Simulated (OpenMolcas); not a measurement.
**BNH4 (SMILES BN): a chain of runs**

Wanted: the energy (UHF/STO-3G), then a single-point energy (CASSCF(2,2)/STO-3G), then the energy (CASPT2(2,2)/STO-3G), then a single-point energy (SC-NEVPT2(2,2)/STO-3G), then the energy (MRCI(2,2)/STO-3G) of BNH4. 

The results are computed with OpenMolcas 26.06.

### Step 1. The structure to begin with

BNH4 has 6 atoms, charge 0, and is taken as a singlet. As SMILES, `BN`. The N2–H5 distance was set to 2.012 Å, away from the relaxed value. At this shape a bond of the SMILES string is far longer than usual.

Bond lengths: B1–N2 1.385 Å, B1–H3 1.197 Å, B1–H4 1.197 Å, N2–H6 1.006 Å. Angles: B1–N2–H6 123.2°, N2–B1–H3 119.0°, N2–B1–H4 119.0°, H3–B1–H4 122.0°.

### Step 2. The energy at UHF/STO-3G (run 1)

step1.input

```
>>> EXPORT MOLCAS_PRINT=2

&GATEWAY
  BasLib=$CurrDir
  Coord
  6
  angstrom
  B        0.139488      -1.315871       0.705967
  N        0.413788       0.041129       0.742367
  H        0.493488      -2.004271       1.619067
  H       -0.444312      -1.764971      -0.237633
  H       -0.121600       1.313700      -0.720800
  H        0.899688       0.485129       1.502867
  Basis=STO-3G
  Group=NoSym

&SEWARD

&SCF
  UHF
  Scramble=0.25
  PrOrbitals=1 1
```

The basis set STO-3G is read from a file made from the Basis Set Exchange's data (not shown).

The run is started by

```bash
$ export MOLCAS_MEM=1860
$ pymolcas step1.input > step1.log
```

The log of the run:

```text
--- Start Module: gateway ---
[...]
--- Stop Module: gateway /rc=_RC_ALL_IS_WELL_ ---
--- Start Module: seward ---
[...]
      Basis functions           14
--- Stop Module: seward /rc=_RC_ALL_IS_WELL_ ---
--- Start Module: scf ---
[...]
       Convergence after  20 Iterations
[...]
::    Total SCF energy                                -80.2808587296
[...]
      Total spin, S                                     0.5708335132
[...]
      Total electronic charge=   16.000000
      Total            charge=   -0.000000
[...]
      Dipole Moment (debye):
      Origin of the operator (angstrom)=    0.2811   -0.5473    0.7006
                   X=  5.6348E-01               Y=  1.1633E+00               Z=  6.5213E-01           Total=  1.4478E+00
      Quadrupole Moment (debye*angstrom):
[...]
--- Stop Module: scf /rc=_RC_ALL_IS_WELL_ ---
[...]
```

Run time: 1.8 s. Hardware: 1 thread of Arm Neoverse V1, shared host; peak memory 0.37 GiB.

### Step 3. The energy at CASSCF(2,2)/STO-3G (run 2)

step2.input

```
* BH4N CASSCF

&GATEWAY
  BasLib=$CurrDir
  Coord
  6
  angstrom
  B        0.139488      -1.315871       0.705967
  N        0.413788       0.041129       0.742367
  H        0.493488      -2.004271       1.619067
  H       -0.444312      -1.764971      -0.237633
  H       -0.121600       1.313700      -0.720800
  H        0.899688       0.485129       1.502867
  Basis=STO-3G
  Group=NoSym

&SEWARD

&RASSCF
  FileOrb=$CurrDir/step1.UnaOrb
  Spin=1
  Nactel=2 0 0
  Inactive=7
  Ras2=2
  OrbListing=Nothing
```

The basis set STO-3G is read from a file made from the Basis Set Exchange's data (not shown).

The run is started by

```bash
$ export MOLCAS_MEM=1860
$ pymolcas step2.input > step2.log
```

The log of the run:

```text
--- Start Module: gateway ---
[...]
--- Stop Module: gateway /rc=_RC_ALL_IS_WELL_ ---
--- Start Module: seward ---
[...]
      Basis functions           14
--- Stop Module: seward /rc=_RC_ALL_IS_WELL_ ---
--- Start Module: rasscf ---
[...]
      Number of active orbitals                  2
[...]
      Spin quantum number                      0.0
[...]
      Active orbitals                            2
[...]
      Number of CSFs                             3
[...]
      Number of root(s) required                 1
[...]
      Convergence after 13 iterations
[...]
      printout of CI-coefficients larger than  0.05 for root  1
      energy=     -80.300779
      conf/sym  11     Coeff  Weight
             1  20  -0.88995 0.79201
             3  02   0.45606 0.20799
      Natural orbitals and occupation numbers for root  1
      sym 1:   1.584024   0.415976
      ************************************************************************************************************************
      *                                                    Final results                                                     *
[...]
::    RASSCF root number  1 Total energy:    -80.30077860
[...]
      Total electronic charge=   16.000000
      Total            charge=   -0.000000
[...]
      Dipole Moment (debye):
      Origin of the operator (angstrom)=    0.2811   -0.5473    0.7006
                   X=  5.2158E-01               Y=  1.1894E+00               Z=  5.6367E-01           Total=  1.4158E+00
      Quadrupole Moment (debye*angstrom):
[...]
--- Stop Module: rasscf /rc=_RC_ALL_IS_WELL_ ---
[...]
```

It took 1.7 s on 1 thread of Arm Neoverse V1, shared host; peak memory 0.37 GiB.

### Step 4. A single-point energy at CASPT2(2,2)/STO-3G (run 3)

step3.input

```
>>> EXPORT MOLCAS_PRINT=2
&GATEWAY
BasLib
$CurrDir
Coord
6
angstrom
B        0.139488      -1.315871       0.705967
N        0.413788       0.041129       0.742367
H        0.493488      -2.004271       1.619067
H       -0.444312      -1.764971      -0.237633
H       -0.121600       1.313700      -0.720800
H        0.899688       0.485129       1.502867
Basis
STO-3G
Group
NoSym
&SEWARD
&RASSCF
FileOrb
$CurrDir/step2.RasOrb
Spin
1
Nactel
2 0 0
Inactive
7
Ras2
2
OrbListing
Nothing
&CASPT2
Imaginary
0.1
Frozen
2
```

The basis set STO-3G is read from a file made from the Basis Set Exchange's data (not shown).

The run is started by

```bash
$ export MOLCAS_MEM=1860
$ pymolcas step3.input > step3.log
```

The log of the run:

```text
--- Start Module: gateway ---
[...]
--- Stop Module: gateway /rc=_RC_ALL_IS_WELL_ ---
[...]
      Basis functions           14
[...]
--- Start Module: rasscf ---
[...]
      Number of active orbitals                  2
[...]
      Spin quantum number                      0.0
[...]
      Active orbitals                            2
[...]
      Number of CSFs                             3
[...]
      Number of root(s) required                 1
[...]
      Convergence after  4 iterations
[...]
      printout of CI-coefficients larger than  0.05 for root  1
      energy=     -80.300779
      conf/sym  11     Coeff  Weight
             1  20  -0.88995 0.79201
             3  02   0.45606 0.20799
      Natural orbitals and occupation numbers for root  1
      sym 1:   1.584024   0.415976
      ************************************************************************************************************************
      *                                                    Final results                                                     *
[...]
::    RASSCF root number  1 Total energy:    -80.30077860
[...]
      Total electronic charge=   16.000000
      Total            charge=   -0.000000
[...]
      Dipole Moment (debye):
      Origin of the operator (angstrom)=    0.2811   -0.5473    0.7006
                   X=  5.2157E-01               Y=  1.1894E+00               Z=  5.6366E-01           Total=  1.4158E+00
      Quadrupole Moment (debye*angstrom):
[...]
--- Stop Module: rasscf /rc=_RC_ALL_IS_WELL_ ---
--- Start Module: caspt2 ---
[...]
      E2 (Variational):          -0.0805482499
      Total energy:             -80.3813268530
[...]
      Reference weight:           0.96451
[...]
::    CASPT2 Root  1     Total energy:    -80.38132685
[...]
--- Stop Module: caspt2 /rc=_RC_ALL_IS_WELL_ ---
[...]
```

Wall time 1.6 s (1 thread of Arm Neoverse V1, shared host); peak memory 0.37 GiB.

### Step 5. The energy at SC-NEVPT2(2,2)/STO-3G (run 4)

step4.inp

```
&GATEWAY
  BasLib = $CurrDir
  Coord
  6
  angstrom
  B        0.139488      -1.315871       0.705967
  N        0.413788       0.041129       0.742367
  H        0.493488      -2.004271       1.619067
  H       -0.444312      -1.764971      -0.237633
  H       -0.121600       1.313700      -0.720800
  H        0.899688       0.485129       1.502867
  Basis = STO-3G
  Group = NoSym

&SEWARD

&RASSCF
  FileOrb = $CurrDir/step2.RasOrb
  Spin = 1
  Nactel = 2 0 0
  Inactive = 7
  Ras2 = 2
  OrbListing = Nothing

&CASPT2
  SC-NEVPT2
  Frozen = 2
```

The basis set STO-3G is read from a file made from the Basis Set Exchange's data (not shown).

The run is started by

```bash
$ export MOLCAS_MEM=1860
$ pymolcas step4.inp > step4.log
```

The log of the run:

```text
--- Start Module: gateway ---
[...]
--- Stop Module: gateway /rc=_RC_ALL_IS_WELL_ ---
[...]
      Basis functions           14
[...]
--- Start Module: rasscf ---
[...]
      Number of active orbitals                  2
[...]
      Spin quantum number                      0.0
[...]
      Active orbitals                            2
[...]
      Number of CSFs                             3
[...]
      Number of root(s) required                 1
[...]
      Convergence after  4 iterations
[...]
      printout of CI-coefficients larger than  0.05 for root  1
      energy=     -80.300779
      conf/sym  11     Coeff  Weight
             1  20  -0.88995 0.79201
             3  02   0.45606 0.20799
      Natural orbitals and occupation numbers for root  1
      sym 1:   1.584024   0.415976
      ************************************************************************************************************************
      *                                                    Final results                                                     *
[...]
::    RASSCF root number  1 Total energy:    -80.30077860
[...]
      Total electronic charge=   16.000000
      Total            charge=   -0.000000
[...]
      Dipole Moment (debye):
      Origin of the operator (angstrom)=    0.2811   -0.5473    0.7006
                   X=  5.2157E-01               Y=  1.1894E+00               Z=  5.6366E-01           Total=  1.4158E+00
      Quadrupole Moment (debye*angstrom):
[...]
--- Stop Module: rasscf /rc=_RC_ALL_IS_WELL_ ---
--- Start Module: caspt2 ---
[...]
      E2 (Variational):          -0.0791856690
[...]
      E2 (Variational):          -0.0790474093
      Total energy:             -80.3798260124
[...]
      Reference weight:           0.96573
[...]
::    SC-NEVPT2 Root  1     Total energy:    -80.37982601
[...]
--- Stop Module: caspt2 /rc=_RC_ALL_IS_WELL_ ---
[...]
```

It took 1.6 s on 1 thread of Arm Neoverse V1, shared host; peak memory 0.37 GiB.

### Step 6. A single-point energy at MRCI(2,2)/STO-3G (run 5)

step5.input

```
* BH4N MRCI

&GATEWAY
 BASLIB=$CurrDir
 COORD
 6
 angstrom
 B        0.139488      -1.315871       0.705967
 N        0.413788       0.041129       0.742367
 H        0.493488      -2.004271       1.619067
 H       -0.444312      -1.764971      -0.237633
 H       -0.121600       1.313700      -0.720800
 H        0.899688       0.485129       1.502867
 BASIS=STO-3G
 GROUP=NoSym

&SEWARD

&RASSCF
 FILEORB=$CurrDir/step2.RasOrb
 SPIN=1
 NACTEL=2 0 0
 INACTIVE=7
 RAS2=2
 ORBLISTING=Nothing

&MOTRA
 LUMORB
 FROZEN=2

&GUGA
 ELECTRONS=12
 SPIN=1
 INACTIVE=5
 ACTIVE=2
 CIALL=1

&MRCI
 SDCI
```

The basis set STO-3G is read from a file made from the Basis Set Exchange's data (not shown).

The run is started by

```bash
$ export MOLCAS_MEM=1860
$ pymolcas step5.input > step5.log
```

The log of the run:

```text
--- Start Module: gateway ---
[...]
--- Stop Module: gateway /rc=_RC_ALL_IS_WELL_ ---
[...]
      Basis functions           14
[...]
      Number of active orbitals                  2
[...]
      Spin quantum number                      0.0
[...]
      Active orbitals                            2
[...]
      Number of CSFs                             3
[...]
      Number of root(s) required                 1
[...]
      Convergence after  4 iterations
[...]
      printout of CI-coefficients larger than  0.05 for root  1
      energy=     -80.300779
      conf/sym  11     Coeff  Weight
             1  20  -0.88995 0.79201
             3  02   0.45606 0.20799
      Natural orbitals and occupation numbers for root  1
      sym 1:   1.584024   0.415976
      ************************************************************************************************************************
      *                                                    Final results                                                     *
[...]
::    RASSCF root number  1 Total energy:    -80.30077860
[...]
      Dipole Moment (debye):
      Origin of the operator (angstrom)=    0.2811   -0.5473    0.7006
                   X=  5.2157E-01               Y=  1.1894E+00               Z=  5.6366E-01           Total=  1.4158E+00
      Quadrupole Moment (debye*angstrom):
[...]
--- Start Module: guga ---
[...]
--- Stop Module: guga /rc=_RC_ALL_IS_WELL_ ---
[...]
       (But an ACPF correction will be computed)
       USE THE DEFAULT ACPF G-VALUE GFAC=  0.16666666666666666
[...]
                      CI ENERGY:   -80.40309359
[...]
                ACPF CORRECTION:    -0.00633588
[...]
      Total electronic charge=   16.000000
      Total            charge=   -0.000000
[...]
     ACPF CORRECTION:     -0.00633588
[...]
  CI State   1     Total energy:    -80.40309359     QDav:     -0.00769840     QACPF:     -0.00633588
[...]
```

It took 1.7 s on 1 thread of Arm Neoverse V1, shared host; peak memory 0.37 GiB.

### Step 7. Results

```
                                                    quantity         value
                             run 1, UHF/STO-3G: total energy  -80.28086 Eh
                            run 1, UHF/STO-3G: dipole moment        1.45 D
                              run 1, UHF/STO-3G: HOMO energy      -9.32 eV
                              run 1, UHF/STO-3G: LUMO energy       6.17 eV
                            run 1, UHF/STO-3G: HOMO–LUMO gap      15.49 eV
                                     run 1, UHF/STO-3G: ⟨S²⟩         0.897
                     run 2, CASSCF(2,2)/STO-3G: total energy  -80.30078 Eh
   run 2, CASSCF(2,2)/STO-3G: dipole moment (CASSCF density)        1.42 D
                     run 3, CASPT2(2,2)/STO-3G: total energy  -80.38133 Eh
   run 3, CASPT2(2,2)/STO-3G: dipole moment (CASSCF density)        1.42 D
                  run 4, SC-NEVPT2(2,2)/STO-3G: total energy  -80.37983 Eh
run 4, SC-NEVPT2(2,2)/STO-3G: dipole moment (CASSCF density)        1.42 D
                       run 5, MRCI(2,2)/STO-3G: total energy  -80.40309 Eh
     run 5, MRCI(2,2)/STO-3G: dipole moment (CASSCF density)        1.42 D
```

What this shows: ⟨S²⟩ (run 1, UHF/STO-3G) is 0.90 where a pure singlet has 0.00: the reference is spin-contaminated. Mulliken charges (run 2, CASSCF(2,2)/STO-3G) run from -0.32 on N2 to +0.25 on B1. Mulliken charges (run 5, MRCI(2,2)/STO-3G) of the CASSCF density run from -0.32 on N2 to +0.25 on B1.
